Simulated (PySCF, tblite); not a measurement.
# C2H6F3O+, a complex of two parts: infrared bands, interaction energy, NMR shifts and core binding energies, part 3 of 3

tblite 0.8.0 and PySCF 2.14.0. Atoms count from 0, parts from 1. Earlier steps stand in the parts before.

### Step 8. Interaction energy: OPBE-D3(BJ)/STO-3G

What the job is given:

```
{"job": {"kind": "inter", "xc": "OPBE", "basis": "STO-3G", "disp": "d3bj", "grid": 4, "scf": {"damp": 0.2}}, "charge": 1, "multiplicity": 1, "parts": [{"atoms": "0-4", "charge": 0, "multiplicity": 1}, {"atoms": "5-11", "charge": 1, "multiplicity": 1}]}
F     -0.877499    -0.890709    -0.642977
C     -0.052157    -0.014522    -0.112982
F      1.150352    -0.541011    -0.017762
F     -0.476287     0.170111     1.176889
H     -0.049893     0.945128    -0.650061
C     -1.016798    -2.311997     3.521255
O     -0.576294    -0.940554     3.761604
H     -1.009803    -2.838091     4.474272
H     -2.010895    -2.345108     3.078180
H     -0.294285    -2.778498     2.853820
H     -1.188374    -0.486192     4.377447
H     -0.521131    -0.447631     2.905067
```

Level: OPBE-D3(BJ)/STO-3G interaction energy, counterpoise and uncorrected, gas phase.

What it wrote:

```text
part 1, own basis, geometry of the cluster
damping 0.20 in the first 6 cycles
final grid: 130824 points
cycle   1  E = -333.2215571307  dE =  7.208e-01  |g| = 6.887e-01  |ddm| = 2.810e+00
cycle   2  E = -333.2832960858  dE = -6.174e-02  |g| = 5.708e-01  |ddm| = 1.595e+00
cycle   3  E = -333.3188211738  dE = -3.553e-02  |g| = 4.323e-01  |ddm| = 1.222e+00
cycle   4  E = -333.3377908851  dE = -1.897e-02  |g| = 3.622e-01  |ddm| = 9.726e-01
cycle   5  E = -333.3510755278  dE = -1.328e-02  |g| = 2.823e-01  |ddm| = 7.936e-01
cycle   6  E = -333.3311804621  dE =  1.990e-02  |g| = 3.906e-01  |ddm| = 8.374e-01
cycle   7  E = -333.3126963429  dE =  1.848e-02  |g| = 4.430e-01  |ddm| = 1.060e+00
cycle   8  E = -333.3751593582  dE = -6.246e-02  |g| = 4.834e-03  |ddm| = 5.810e-01
cycle   9  E = -333.3751654390  dE = -6.081e-06  |g| = 1.769e-03  |ddm| = 9.095e-03
cycle  10  E = -333.3751666273  dE = -1.188e-06  |g| = 5.627e-04  |ddm| = 3.726e-03
cycle  11  E = -333.3751667278  dE = -1.004e-07  |g| = 1.428e-04  |ddm| = 1.059e-03
cycle  12  E = -333.3751667355  dE = -7.700e-09  |g| = 1.973e-06  |ddm| = 2.411e-04
cycle  13  E = -333.3751667355  dE =  3.979e-13  |g| = 1.814e-06  |ddm| = 5.951e-06
converged SCF energy = -333.3751667355

part 2, own basis, geometry of the cluster
damping 0.20 in the first 6 cycles
final grid: 135408 points
cycle   1  E = -114.5315792745  dE =  3.753e-01  |g| = 1.968e-01  |ddm| = 2.756e+00
cycle   2  E = -114.5410796771  dE = -9.500e-03  |g| = 1.261e-01  |ddm| = 3.820e-01
cycle   3  E = -114.5426001079  dE = -1.520e-03  |g| = 1.005e-01  |ddm| = 2.505e-01
cycle   4  E = -114.5435469071  dE = -9.468e-04  |g| = 8.294e-02  |ddm| = 2.040e-01
cycle   5  E = -114.5441948495  dE = -6.479e-04  |g| = 6.691e-02  |ddm| = 1.660e-01
cycle   6  E = -114.5433884125  dE =  8.064e-04  |g| = 8.633e-02  |ddm| = 1.699e-01
cycle   7  E = -114.5422021353  dE =  1.186e-03  |g| = 1.073e-01  |ddm| = 2.153e-01
cycle   8  E = -114.5454539032  dE = -3.252e-03  |g| = 4.448e-04  |ddm| = 1.203e-01
cycle   9  E = -114.5454539491  dE = -4.589e-08  |g| = 2.162e-04  |ddm| = 7.902e-04
cycle  10  E = -114.5454539638  dE = -1.465e-08  |g| = 9.849e-06  |ddm| = 2.852e-04
cycle  11  E = -114.5454539638  dE = -3.485e-11  |g| = 5.193e-07  |ddm| = 1.669e-05
converged SCF energy = -114.5454539638

part 1, own basis, relaxed alone
damping 0.20 in the first 6 cycles
final grid: 130824 points
cycle   1  E = -333.2266088747  dE =  7.356e-01  |g| = 6.832e-01  |ddm| = 2.820e+00
cycle   2  E = -333.2927573040  dE = -6.615e-02  |g| = 5.463e-01  |ddm| = 1.556e+00
cycle   3  E = -333.3277489044  dE = -3.499e-02  |g| = 4.053e-01  |ddm| = 1.152e+00
cycle   4  E = -333.3470614068  dE = -1.931e-02  |g| = 3.223e-01  |ddm| = 8.814e-01
cycle   5  E = -333.3588493881  dE = -1.179e-02  |g| = 2.449e-01  |ddm| = 6.842e-01
cycle   6  E = -333.3490953083  dE =  9.754e-03  |g| = 3.107e-01  |ddm| = 6.713e-01
cycle   7  E = -333.3382258214  dE =  1.087e-02  |g| = 3.602e-01  |ddm| = 8.104e-01
cycle   8  E = -333.3762653874  dE = -3.804e-02  |g| = 1.890e-03  |ddm| = 4.352e-01
cycle   9  E = -333.3762668593  dE = -1.472e-06  |g| = 6.816e-04  |ddm| = 5.931e-03
cycle  10  E = -333.3762670772  dE = -2.179e-07  |g| = 5.077e-05  |ddm| = 1.598e-03
cycle  11  E = -333.3762670781  dE = -8.497e-10  |g| = 1.929e-06  |ddm| = 8.389e-05
converged SCF energy = -333.3762670781

part 2, own basis, relaxed alone
damping 0.20 in the first 6 cycles
final grid: 135408 points
cycle   1  E = -114.5314865399  dE =  3.754e-01  |g| = 1.971e-01  |ddm| = 2.755e+00
cycle   2  E = -114.5409415392  dE = -9.455e-03  |g| = 1.259e-01  |ddm| = 3.807e-01
cycle   3  E = -114.5424763321  dE = -1.535e-03  |g| = 1.000e-01  |ddm| = 2.501e-01
cycle   4  E = -114.5434279436  dE = -9.516e-04  |g| = 8.225e-02  |ddm| = 2.028e-01
cycle   5  E = -114.5440744438  dE = -6.465e-04  |g| = 6.612e-02  |ddm| = 1.645e-01
cycle   6  E = -114.5432979194  dE =  7.765e-04  |g| = 8.506e-02  |ddm| = 1.677e-01
cycle   7  E = -114.5421627063  dE =  1.135e-03  |g| = 1.055e-01  |ddm| = 2.119e-01
cycle   8  E = -114.5453051645  dE = -3.142e-03  |g| = 4.191e-04  |ddm| = 1.183e-01
cycle   9  E = -114.5453052048  dE = -4.032e-08  |g| = 2.063e-04  |ddm| = 7.446e-04
cycle  10  E = -114.5453052182  dE = -1.335e-08  |g| = 1.008e-05  |ddm| = 2.728e-04
cycle  11  E = -114.5453052182  dE = -3.666e-11  |g| = 4.976e-07  |ddm| = 1.712e-05
converged SCF energy = -114.5453052182

cluster
damping 0.20 in the first 6 cycles
final grid: 266232 points
cycle   1  E = -447.9456117860  dE = -2.400e-02  |g| = 7.086e-02  |ddm| = 8.895e-01
cycle   2  E = -447.9464706894  dE = -8.589e-04  |g| = 5.985e-02  |ddm| = 2.291e-01
cycle   3  E = -447.9467636295  dE = -2.929e-04  |g| = 5.173e-02  |ddm| = 1.749e-01
cycle   4  E = -447.9469410605  dE = -1.774e-04  |g| = 4.683e-02  |ddm| = 1.568e-01
cycle   5  E = -447.9470679654  dE = -1.269e-04  |g| = 4.263e-02  |ddm| = 1.433e-01
cycle   6  E = -447.9464110688  dE =  6.569e-04  |g| = 6.058e-02  |ddm| = 1.661e-01
cycle   7  E = -447.9450884469  dE =  1.323e-03  |g| = 8.565e-02  |ddm| = 2.358e-01
cycle   8  E = -447.9477185772  dE = -2.630e-03  |g| = 3.550e-03  |ddm| = 1.391e-01
cycle   9  E = -447.9477221523  dE = -3.575e-06  |g| = 4.033e-04  |ddm| = 4.684e-03
cycle  10  E = -447.9477221978  dE = -4.550e-08  |g| = 1.033e-04  |ddm| = 5.777e-04
cycle  11  E = -447.9477222011  dE = -3.334e-09  |g| = 1.063e-05  |ddm| = 1.475e-04
cycle  12  E = -447.9477222011  dE = -3.524e-11  |g| = 4.313e-06  |ddm| = 2.267e-05
converged SCF energy = -447.9477222011

part 1 in the basis of the cluster
damping 0.20 in the first 6 cycles
final grid: 266232 points
cycle   1  E = -333.3815216137  dE = -6.355e-03  |g| = 8.028e-03  |ddm| = 1.746e-01
cycle   2  E = -333.3815499283  dE = -2.831e-05  |g| = 4.462e-03  |ddm| = 1.723e-02
cycle   3  E = -333.3815522367  dE = -2.308e-06  |g| = 3.784e-03  |ddm| = 1.238e-02
cycle   4  E = -333.3815529331  dE = -6.964e-07  |g| = 3.564e-03  |ddm| = 1.178e-02
cycle   5  E = -333.3815534651  dE = -5.319e-07  |g| = 3.350e-03  |ddm| = 1.099e-02
cycle   6  E = -333.3815492701  dE =  4.195e-06  |g| = 4.769e-03  |ddm| = 1.294e-02
cycle   7  E = -333.3815406697  dE =  8.600e-06  |g| = 6.820e-03  |ddm| = 1.844e-02
cycle   8  E = -333.3815575434  dE = -1.687e-05  |g| = 2.608e-05  |ddm| = 1.084e-02
cycle   9  E = -333.3815575436  dE = -1.962e-10  |g| = 2.946e-06  |ddm| = 3.509e-05
converged SCF energy = -333.3815575436

part 2 in the basis of the cluster
damping 0.20 in the first 6 cycles
final grid: 266232 points
cycle   1  E = -114.5455367215  dE = -8.461e-05  |g| = 1.109e-04  |ddm| = 1.119e-02
cycle   2  E = -114.5455367262  dE = -4.686e-09  |g| = 2.852e-05  |ddm| = 1.934e-04
cycle   3  E = -114.5455367263  dE = -1.513e-10  |g| = 1.784e-05  |ddm| = 4.805e-05
converged SCF energy = -114.5455367263

Interaction energy (kcal/mol)
  counterpoise      -15.093
  uncorrected       -19.157
  dispersion part    -2.149
  deformation         0.590
  binding           -14.503

Decomposition of the uncorrected value (kcal/mol)
  electrostatic      -4.863
  Pauli               4.239
  orbital           -16.384
  dispersion         -2.149

Charge of each part in the cluster: 0.058 0.942
```

Run time: 15 s. Hardware: 1 thread of Intel Xeon Platinum 8375C at 2.90GHz, shared host; peak memory 0.49 GiB.

A minimal basis is unusable here, so the run is left out of the summary.

### Step 9. Comparing the runs

Energies in kcal/mol, with wall time:

| run | counterpoise | BSSE | electrostatic | Pauli | orbital | dispersion | time |
| --- | --- | --- | --- | --- | --- | --- | --- |
| PBE0-D3(BJ)/def2-SVPD | -12.31 | 0.81 | -8.17 | 3.53 | -7.79 | -0.70 | 26 s |
| wB97M-D3(BJ)/def2-SVPD | -12.16 | 0.79 | -8.31 | 3.85 | -7.61 | -0.89 | 46 s |

### Step 10. What came out

What follows sums up all 3 parts.

| quantity | value |
| --- | --- |
| binding energy (GFN2-xTB) | -8.95 kcal/mol (rough: tight binding is poor for bare ions) |
| strongest single infrared mode (GFN2-xTB) | 3120 cm⁻¹ |
| interaction energy, counterpoise (PBE0-D3(BJ)/def2-SVPD) | -12.31 kcal/mol |
| superposition error | 0.81 kcal/mol |
| binding energy (with deformation) | -10.86 kcal/mol |
| ΔG of binding, 298 K, 1 atm (xTB thermal terms) | -0.9 kcal/mol |
| ¹³C shifts against TMS (PBE0/pcSseg-1) | 127.6, 67.0 ppm |
| ¹H shifts against TMS (PBE0/pcSseg-1) | 8.03, 7.20, 5.82, 5.24, 5.23, 4.93 ppm |
| ¹⁹F shifts against CFCl3 (PBE0/pcSseg-1) | -83.7, -84.5, -114.1 ppm |
| ¹⁷O shifts against H2O (PBE0/pcSseg-1) | 28.8 ppm |
| largest proton shift on binding | H11, +1.67 ppm |
| F1s binding energies, SCAN/pcX-2 (standing for 1 of 3 atoms) | F3 698.80 eV |
| C1s binding energies, SCAN/pcX-2 (standing for 1 of 2 atoms) | C5 299.37 eV |
| O1s binding energies, SCAN/pcX-2 | O6 549.44 eV |
| range of the interaction energy over the runs of this table | -12.31 to -12.16 kcal/mol |
| runs | 7, of which 0 failed and 1 ended on unsound input |

In words: At its xTB geometry the search ends with the contact H11···F3 (hydrogen bond, 1.84 Å); 4 starts can't prove it the lowest minimum. At GFN2-xTB the lowest mode is imaginary (16i cm⁻¹), so the geometry is not a minimum there. The attractive terms split as electrostatic 49 %, orbital 47 %, dispersion 4 %, against 3.53 kcal/mol of Pauli repulsion. With harmonic xTB thermal terms the free energy of binding in the gas phase is about -0.9 kcal/mol; soft modes make that rough, and the xTB geometry has an imaginary mode. The geometry is that of tight binding, not a minimum at this level, so the binding values are rough. At PBE0/pcSseg-1: The widest tensor belongs to F3: span 184 ppm, with a paramagnetic part of -191 ppm. On binding (GIAO PBE0/pcSseg-1 NMR shielding, non-relativistic, gas phase), H11 moves most among the protons, 1.67 ppm downfield. Binding moves the F1s level of F3 by +4.25 eV. The interaction energy runs from -12.31 (PBE0-D3(BJ)/def2-SVPD) to -12.16 kcal/mol (wB97M-D3(BJ)/def2-SVPD).
